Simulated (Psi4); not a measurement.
# UKT2/Sadlej-LPol-ds (density fitting) run of CH3O (SMILES C[O])

What is the energy difference between two shapes of CH3O at UKT2/Sadlej-LPol-ds (density fitting)? 

The calculation is run with Psi4 1.11.

3 further runs of the same task are left out: 2 that didn't finish, 1 set aside as unsound or not needed.

**1. The system as given**

The species is CH3O (5 atoms), meant as a doublet with charge 0. As SMILES, `C[O]`. The coordinates come from a PBE0-D4/def2-TZVP relaxation.

Bond lengths: C1–O2 1.355 Å, C1–H3 1.108 Å, C1–H4 1.100 Å, C1–H5 1.100 Å. Angles: O2–C1–H3 105.3°, O2–C1–H4 113.5°, O2–C1–H5 113.5°, H3–C1–H4 106.2°, H3–C1–H5 106.2°, H4–C1–H5 111.5°.

**2. Energy and one-electron properties at UKT2/Sadlej-LPol-ds (density fitting)**

File ch3o.in:

```
memory 1600 mb

molecule {
  0 2
  C
  O 1 1.355081
  H 1 1.108167 2 105.31846
  H 1 1.099945 3 106.18171 2 120.63149
  H 1 1.100068 4 111.47627 3 -115.19143
  symmetry c1
}

set {
  basis Sadlej-LPol-ds
  reference uks
}

e, wfn = energy('kt2', return_wfn=True)
oeprop(wfn, 'MULLIKEN_CHARGES', 'ESP_AT_NUCLEI', 'DIPOLE', 'LOWDIN_CHARGES')
```

Run with:

```bash
$ psi4 -n 1 ch3o.in ch3o.out
```

ch3o.out:

```text
[...]
  Running in c1 symmetry.
[...]
  Nuclear repulsion =   34.543435115074352
[...]
  Multiplicity = 2
[...]
  Nalpha       = 9
  Nbeta        = 8
[...]
    Number of basis functions: 111
[...]
   @DF-UKS iter   1:  -116.63218533856963   -3.12488e-01   6.22942e-03 ADIIS/DIIS
[...]
   @DF-UKS iter   9:  -116.85693346339815   -4.34170e-08   4.63602e-07 DIIS
[...]
   @S^2 Observed:                7.546055224E-01
[...]
    Orbital Energies [Eh]
    ---------------------
    Alpha Occupied:
       1A    -19.189950     2A    -10.245043     3A     -0.974946
       4A     -0.628882     5A     -0.442874     6A     -0.420929
       7A     -0.399729     8A     -0.292902     9A     -0.249329
    Alpha Virtual:
      10A     -0.013690    11A      0.015063    12A      0.023390
      13A      0.024294    14A      0.054884    15A      0.058259
      16A      0.064564    17A      0.084566    18A      0.092521
      19A      0.094888    20A      0.100993    21A      0.113597
      22A      0.115192    23A      0.136904    24A      0.146189
      25A      0.165576    26A      0.186542    27A      0.187877
[...]
  @DF-UKS Final Energy:  -116.85693346339815
   => Energetics <=
    Nuclear Repulsion Energy =             34.5434351150743524
    One-Electron Energy =                -224.8732687992774117
    Two-Electron Energy =                  90.4456114222075769
    DFT Exchange-Correlation Energy =     -16.9727112014026567
    Empirical Dispersion Energy =           0.0000000000000000
    VV10 Nonlocal Energy =                  0.0000000000000000
    Total Energy =                       -116.8569334633981498
[...]
 Multipole Moments:
 ------------------------------------------------------------------------------------
     Multipole            Electronic (a.u.)      Nuclear  (a.u.)        Total (a.u.)
 ------------------------------------------------------------------------------------
 L = 1.  Multiply by 2.5417464519 to convert [e a0] to [Debye]
 Dipole X            :         -0.0001642            0.0002725            0.0001083
 Dipole Y            :         -0.0788200            0.1636453            0.0848253
 Dipole Z            :          2.1791299           -2.9509363           -0.7718064
 Magnitude           :                                                    0.7764537
[...]
  Mulliken Charges: (a.u.)
   Center  Symbol    Alpha    Beta     Spin     Total
       1     C     3.02130  3.12823 -0.10693 -0.14952
       2     O     4.52616  3.57476  0.95140 -0.10092
       3     H     0.63715  0.51148  0.12568 -0.14863
       4     H     0.40763  0.39280  0.01483  0.19957
       5     H     0.40777  0.39274  0.01503  0.19950
   Total alpha =  9.00000, Total beta =  8.00000, Total charge =  0.00000
  Lowdin Charges: (a.u.)
   Center  Symbol    Alpha    Beta     Spin     Total
       1     C     3.11122  3.02286  0.08835 -0.13408
[...]
```

Run time: 7.5 s. Hardware: 1 thread of Intel Xeon 6975P-C (Granite Rapids), shared host; peak memory 0.6 GiB.

Atomic charges (e):

```csv
atom,Löwdin,Mulliken
C1,-0.134,-0.150
O2,-0.031,-0.101
H3,+0.069,-0.149
H4,+0.048,+0.200
H5,+0.048,+0.200
```

**3. The distorted shape**

File run.py:

```python
import psi4

psi4.set_memory('1600 MB')
psi4.set_num_threads(1)
psi4.set_output_file('psi4.out', False)

molecule = psi4.geometry("""
0 2
C      0.044844     0.049664     0.023916
O      0.990580    -0.825900    -0.255560
H     -0.955873    -0.473154    -0.095225
H     -0.051784     0.873315    -0.709214
H      0.015789     0.417700     0.999054
units angstrom
symmetry c1
""")

psi4.set_options({
    'basis': 'Sadlej-LPol-ds',
    'reference': 'uks',
})

e_tot, wfn = psi4.energy("kt2", return_wfn=True)
psi4.oeprop(wfn, "MULLIKEN_CHARGES", "ESP_AT_NUCLEI", "DIPOLE", "LOWDIN_CHARGES")
print('E =', round(e_tot, 9))
```

Run with:

```bash
$ python run.py
```

psi4.out (excerpt; [...] marks lines left out):

```text
[...]
  Running in c1 symmetry.
[...]
  Nuclear repulsion =   35.186128470340911
[...]
  Multiplicity = 2
[...]
  Nalpha       = 9
  Nbeta        = 8
[...]
    Number of basis functions: 111
[...]
   @DF-UKS iter   1:  -116.61674385389001   -2.56379e-01   6.41778e-03 DIIS/ADIIS
[...]
   @DF-UKS iter  12:  -116.85347755583943   -6.67260e-08   2.61280e-07 DIIS
[...]
   @S^2 Observed:                7.549586686E-01
[...]
  @DF-UKS Final Energy:  -116.85347755583943
   => Energetics <=
    Nuclear Repulsion Energy =             35.1861284703409112
    One-Electron Energy =                -226.0963042153816218
    Two-Electron Energy =                  91.0564584784536066
    DFT Exchange-Correlation Energy =     -16.9997602892523396
    Empirical Dispersion Energy =           0.0000000000000000
    VV10 Nonlocal Energy =                  0.0000000000000000
    Total Energy =                       -116.8534775558394330
[...]
 Multipole Moments:
 ------------------------------------------------------------------------------------
     Multipole            Electronic (a.u.)      Nuclear  (a.u.)        Total (a.u.)
 ------------------------------------------------------------------------------------
 L = 1.  Multiply by 2.5417464519 to convert [e a0] to [Debye]
 Dipole X            :          1.6870893           -2.3222079           -0.6351186
 Dipole Y            :         -1.3725660            1.8335633            0.4609973
 Dipole Z            :         -0.3620958            0.5085954            0.1464996
 Magnitude           :                                                    0.7983460
[...]
  Mulliken Charges: (a.u.)
   Center  Symbol    Alpha    Beta     Spin     Total
       1     C     2.90349  2.99694 -0.09345  0.09957
       2     O     4.50397  3.58484  0.91913 -0.08881
       3     H     0.59126  0.44735  0.14390 -0.03861
       4     H     0.42418  0.39104  0.03315  0.18478
       5     H     0.57711  0.57983 -0.00272 -0.15694
   Total alpha =  9.00000, Total beta =  8.00000, Total charge = -0.00000
  Lowdin Charges: (a.u.)
   Center  Symbol    Alpha    Beta     Spin     Total
       1     C     3.12665  3.02403  0.10261 -0.15068
[...]
```

The script printed:

```text
E = -116.853477556
```

Run time: 8.7 s. Hardware: 1 thread of Intel Xeon 6975P-C (Granite Rapids), shared host; peak memory 0.6 GiB.

Atomic charges (e):

```csv
atom,Löwdin,Mulliken
C1,-0.151,+0.100
O2,-0.021,-0.089
H3,+0.094,-0.039
H4,+0.061,+0.185
H5,+0.017,-0.157
```

**4. Results**

Level: UKT2/Sadlej-LPol-ds (density fitting).

| quantity | value |
| --- | --- |
| first shape: total energy | -116.85693 Eh |
| first shape: dipole moment | 1.97 D |
| first shape: HOMO energy (highest over α and β) | -6.11 eV |
| first shape: LUMO energy (lowest over α and β) | -4.80 eV |
| first shape: ⟨S²⟩ | 0.755 |
| distorted shape: total energy | -116.85348 Eh |
| distorted shape: dipole moment | 2.03 D |
| distorted shape: HOMO energy (highest over α and β) | -6.10 eV |
| distorted shape: LUMO energy (lowest over α and β) | -4.82 eV |
| distorted shape: ⟨S²⟩ | 0.755 |
| energy change with the atoms displaced | 0.094 eV |

What this shows: With the atoms displaced the energy rises by 0.09 eV (2.2 kcal/mol). The first shape isn't relaxed at this level, so the change isn't measured from a minimum.
